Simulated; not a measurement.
```yaml
crystal:
  periodic: [false, false, false]
  atoms:
    - {symbol: O, position_ang: [-2.457279, 1.395534, -0.305371]}
    - {symbol: C, position_ang: [-0.213815, 1.008767, 0.708071]}
    - {symbol: Cl, position_ang: [1.933451, 3.055847, -1.248268]}
    - {symbol: C, position_ang: [0.835865, -1.726862, 0.204467]}
    - {symbol: F, position_ang: [0.129668, -2.385226, -2.255915]}
    - {symbol: H, position_ang: [-3.045683, 0.743466, -1.827880]}
    - {symbol: H, position_ang: [0.378512, 1.802268, 2.526089]}
    - {symbol: H, position_ang: [2.913007, -1.837744, 0.162460]}
    - {symbol: H, position_ang: [-0.203826, -2.383542, 1.506271]}
basis:
  gaussian: {orbitals: aug-pcseg-2, final_grid: {core_spheres: 5, valence_spheres: 4, degree: 11}, point_charges: [{charge: 2.00, position_ang: [4.818, 0.218, 0.408]}]}
hamiltonian: {xc: {name: wB97X}, pseudopotentials: {relativity: none}}
```

```sh
$ dft run in.yaml --threads 4 --pin off --events-out ev --progress --plain --max-ram 10444MiB
```

Output, abridged:

```
Functional definition: wB97X
1374 factors; their error is unknown
567 factors; integrals over basis functions are off by at most 3.9e-5 eV
mean field evaluation 1: about -19350.9147 eV, gradient 1.0e2 eV
mean field evaluation 2: about -18510.9947 eV, gradient 3.7e2 eV
mean field evaluation 4: about -19160.4600 eV, gradient 2.6e2 eV
mean field evaluation 8: about -19396.2038 eV, gradient 1.7e1 eV
mean field evaluation 16: about -19396.9766 eV, gradient 4.1e-1 eV
mean field evaluation 32: about -19396.9790 eV, gradient 1.2e-3 eV
a density is far from that of the atoms, so the factors are made again for it
2104 factors; integrals over basis functions are off by at most 8.4e-4 eV
578 factors; integrals over basis functions are off by at most 3.9e-5 eV
mean field evaluation 96: about -19396.9719 eV, gradient 5.9e-4 eV
mean field -19396.97190711 eV, -712.8255698464 hartree, gradient 1.0e-5 eV, S^2 0.000000; 0 other end points of the search recorded, 0 dependent functions left out
reference -19396.97179676 eV, -712.8255657911 hartree; 25, 25 occupied and 301, 301 virtual orbitals, 2104 factors
Total energy: -19396.97179676 eV, -712.8255657911 hartree
```

Problem. What is wrong with this run?

Solution. The coordinates are in bohr but typed as ångström. The calculation finished and met its thresholds. The result belongs to that input, not to the molecule as meant.
